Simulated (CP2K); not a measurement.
**A workflow on C3H5Cl (allyl chloride)**

We compute a series of 8 runs (MP2/cc-pVDZ, UMP2/cc-pVDZ) of C3H5Cl. The setting varied is the cutoff. 

Program for the calculation: CP2K 2026.2.

6 further runs of the same task are left out: 3 that didn't finish, 3 set aside as unsound or not needed.

## (1) The molecule

C3H5Cl has 9 atoms, charge 0, and is taken as a singlet. SMILES: `C=CCCl`. The shape is that of a GFN2-xTB optimisation. This is one conformer, not always the lowest.

Bond lengths: C1–C2 1.321 Å, C2–C3 1.487 Å, C3–Cl4 1.801 Å, C1–H5 1.076 Å, C1–H6 1.078 Å, C2–H7 1.081 Å, C3–H8 1.089 Å, C3–H9 1.091 Å. Some angles: C1–C2–C3 123.7°, C2–C3–Cl4 109.6°, C1–C2–H7 121.0°, C3–C2–H7 115.3°, C2–C1–H5 121.8°, C2–C1–H6 121.8°, C2–C3–H8 112.0°, C2–C3–H9 111.8°, Cl4–C3–H8 106.8°, Cl4–C3–H9 105.9°.

## (2) A single-point energy at MP2/cc-pVDZ (run 1)

molecule.xyz reads:

```xyz
9

C     -0.302220     1.308180    -0.456630
C      0.379950     0.180650    -0.372400
C      0.088520    -0.887550     0.619870
Cl    -0.420340    -2.385870    -0.239580
H     -0.065220     2.061350    -1.187710
H     -1.120090     1.527530     0.209810
H      1.192540    -0.030220    -1.053630
H     -0.728120    -0.614430     1.286390
H      0.974970    -1.159640     1.193890
```

qs.inp reads:

```
&force_eval
   method QUICKSTEP
   &dft
      basis_set_file_name ./cc_pvdz.basis
      potential_file_name POTENTIAL
      &qs
         method GAPW
         eps_default 1.0E-10
      &end
      &mgrid
         cutoff 200
         rel_cutoff 50
         ngrids 4
      &end
      &poisson
         periodic NONE
         poisson_solver MULTIPOLE
      &end
      &scf
         scf_guess ATOMIC
         eps_scf 1.0E-06
         max_scf 100
         added_mos 5
         &diagonalization
            algorithm STANDARD
         &end
         &mixing
            method DIRECT_P_MIXING
            alpha 0.4
         &end
      &end
      &xc
         &xc_functional NONE
         &end
         &hf
            fraction 1
            &screening
               eps_schwarz 1.0E-09
            &end
            &memory
               max_memory 1750
            &end
         &end
         &wf_correlation
            &mp2
               method DIRECT_CANONICAL
            &end
            memory 1500
         &end
      &end
      &print
         &moments
            periodic F
            reference COM
            max_moment 1
         &end
         &mo ON
            energies T
            occupation_numbers T
            ndigits 6
            &each
               qs_scf 0
            &end
            add_last NUMERIC
         &end
         &hirshfeld OFF
         &end
      &end
   &end
   &subsys
      &cell
         abc 9.3 11.4 9.5
         periodic NONE
      &end
      &topology
         coord_file_name molecule.xyz
         coord_file_format XYZ
         &center_coordinates
         &end
      &end
      &kind C
         basis_set cc-pVDZ
         potential ALL
      &end
      &kind Cl
         basis_set cc-pVDZ
         potential ALL
      &end
      &kind H
         basis_set cc-pVDZ
         potential ALL
      &end
   &end
&end

&global
   project qs
   run_type ENERGY
   print_level MEDIUM
&end
```

Command:

```console
$ OMP_NUM_THREADS=2 cp2k.psmp qs.inp > qs.out
```

The program printed:

```text
CP2K| version string:                                       CP2K version 2026.2
[...]
 GLOBAL| Method name                                                        CP2K
[...]
 GLOBAL| Run type                                                         ENERGY
[...]
 DFT| Spin restricted Kohn-Sham (RKS) calculation                            RKS
 DFT| Multiplicity                                                             1
[...]
 DFT| Charge                                                                   0
[...]
 QS| Method:                                                                GAPW
[...]
 QS| Density cutoff [a.u.]:                                                100.0
[...]
 QS| Relative density cutoff [a.u.]:                                        25.0
[...]
                             - Atoms:                                          9
[...]
                             - Spherical basis functions:                     85
[...]
 Number of electrons:                                                         40
[...]
     1 P_Mix/Diag. 0.40E+00    4.0     0.64444661      -577.2528026882 -5.77E+02
[...]
    16 DIIS/Diag.  0.45E-06    0.1     0.00000098      -576.0025190352 -3.75E-12
  *** SCF run converged in    16 steps ***
[...]
  Overlap energy of the core charge distribution:               0.00001159854056
  Self energy of the core charge distribution:               -293.23303604820990
  Core Hamiltonian energy:                                   -285.34166818909455
  Hartree energy:                                              84.96783143836078
  Exchange-correlation energy:                                  0.00000000000000
  Hartree-Fock Exchange energy:                               -44.90759024295409
[...]
                     Mulliken Population Analysis
 #  Atom  Element  Kind  Atomic population                           Net charge
       1     C        1          6.002400                             -0.002400
       2     C        1          6.121174                             -0.121174
       3     C        1          6.002678                             -0.002678
       4     Cl       2         17.184982                             -0.184982
       5     H        3          0.945934                              0.054066
       6     H        3          0.957495                              0.042505
       7     H        3          0.959209                              0.040791
       8     H        3          0.918438                              0.081562
       9     H        3          0.907689                              0.092311
 # Total charge                             40.000000                 -0.000000
[...]
  Dipole moment [Debye]
    X=  0.6302421E+00 Y=  0.1978767E+01 Z=  0.9200628E+00  Total=      2.2713959
[...]
 ENERGY| Total FORCE_EVAL ( QS ) energy [hartree]           -576.559676589588889
[...]
```

Run time: 15 s. Hardware: 2 threads of Arm Neoverse V1, shared host; peak memory 0.51 GiB.

## (3) The doublet cation: the energy at UMP2/cc-pVDZ (run 2)

molecule.xyz is that of step 2.

molecule.inp reads:

```
&GLOBAL
  PROJECT_NAME molecule
  RUN_TYPE ENERGY
  PRINT_LEVEL MEDIUM
&END GLOBAL

&FORCE_EVAL
  METHOD QUICKSTEP
  &DFT
    BASIS_SET_FILE_NAME ./cc_pvdz.basis
    POTENTIAL_FILE_NAME POTENTIAL
    CHARGE 1
    MULTIPLICITY 2
    UNRESTRICTED_KOHN_SHAM T
    &QS
      METHOD GAPW
      EPS_DEFAULT 1.0E-10
    &END QS
    &MGRID
      CUTOFF 200
      REL_CUTOFF 50
      NGRIDS 4
    &END MGRID
    &POISSON
      PERIODIC NONE
      POISSON_SOLVER MULTIPOLE
    &END POISSON
    &SCF
      SCF_GUESS ATOMIC
      EPS_SCF 1.0E-06
      MAX_SCF 30
      &OT ON
        MINIMIZER DIIS
        PRECONDITIONER FULL_SINGLE_INVERSE
      &END OT
      &OUTER_SCF
        EPS_SCF 1.0E-06
        MAX_SCF 10
      &END OUTER_SCF
    &END SCF
    &XC
      &XC_FUNCTIONAL NONE
      &END XC_FUNCTIONAL
      &HF
        FRACTION 1
        &SCREENING
          EPS_SCHWARZ 1.0E-09
          SCREEN_ON_INITIAL_P F
        &END SCREENING
        &INTERACTION_POTENTIAL
          POTENTIAL_TYPE COULOMB
        &END INTERACTION_POTENTIAL
        &MEMORY
          MAX_MEMORY 1750
        &END MEMORY
      &END HF
      &WF_CORRELATION
        &MP2
          METHOD DIRECT_CANONICAL
        &END MP2
        MEMORY 1500
      &END WF_CORRELATION
    &END XC
    &PRINT
      &MOMENTS
        PERIODIC F
        REFERENCE COM
        MAX_MOMENT 1
      &END MOMENTS
      &MO_CUBES
        NLUMO 3
        NHOMO -1
        WRITE_CUBE F
      &END MO_CUBES
      &HIRSHFELD OFF
      &END HIRSHFELD
    &END PRINT
  &END DFT
  &SUBSYS
    &CELL
      ABC [angstrom] 9.3 11.4 9.5
      PERIODIC NONE
    &END CELL
    &TOPOLOGY
      COORD_FILE_NAME molecule.xyz
      COORD_FILE_FORMAT XYZ
      &CENTER_COORDINATES
      &END CENTER_COORDINATES
    &END TOPOLOGY
    &KIND C
      BASIS_SET cc-pVDZ
      POTENTIAL ALL
    &END KIND
    &KIND Cl
      BASIS_SET cc-pVDZ
      POTENTIAL ALL
    &END KIND
    &KIND H
      BASIS_SET cc-pVDZ
      POTENTIAL ALL
    &END KIND
  &END SUBSYS
&END FORCE_EVAL
```

Command:

```console
$ OMP_NUM_THREADS=2 cp2k.psmp -i molecule.inp > molecule.out 2>&1
```

The program printed:

```text
CP2K| version string:                                       CP2K version 2026.2
 CP2K| Input file name                                              molecule.inp

[... 303 lines left out ...]
  Decoupling Energy:                                               0.0989756361
[... 123 lines left out ...]
  Decoupling Energy:                                               0.0895370790
[... 123 lines left out ...]
  Decoupling Energy:                                               0.0888449901
[... 147 lines left out ...]
  Decoupling Energy:                                               0.0889485405
[... 123 lines left out ...]
  Decoupling Energy:                                               0.0887408175
[... 134 lines left out ...]
  Hartree energy:                                              85.28995408019225
[... 136 lines left out ...]
  Decoupling Energy:                                               0.0887140251
[... 123 lines left out ...]
  Decoupling Energy:                                               0.0887115677
[... 132 lines left out ...]
  Hartree-Fock Exchange energy:                               -44.59360099208092
[... 1 line left out ...]
  GAPW| Exc from hard and soft atomic rho1:                     0.00000000000000
  GAPW| local Eh = 1 center integrals:                        -37.46307833351486

  Total energy:                                              -575.63715691470657

  outer SCF iter =   11 RMS gradient =   0.38E-03 energy =       -575.6371569147
  outer SCF loop FAILED to converge after   11 iterations or  330 steps

 *******************************************************************************
 *   ___                                                                       *
 *  /   \                                                                      *
 * [ABORT]                                                                     *
 *  \___/     SCF run NOT converged. To continue the calculation regardless,   *
 *    |             please set the keyword IGNORE_CONVERGENCE_FAILURE.         *
 *  O/|                                                                        *
 * /| |                                                                        *
 * / \                                                            qs_scf.F:702 *
 *******************************************************************************

 ===== Routine Calling Stack =====

            3 scf_env_do_scf
            2 qs_energies
            1 CP2K

Program received signal SIGABRT: Process abort signal.
```

It took 88 s on 2 threads of Arm Neoverse V1, shared host; peak memory 0.53 GiB.

The run stopped without converging.

Runs 3 to 5 aren't shown in full; the table further down has their settings and results.

(Continued in part 2 of 2.)
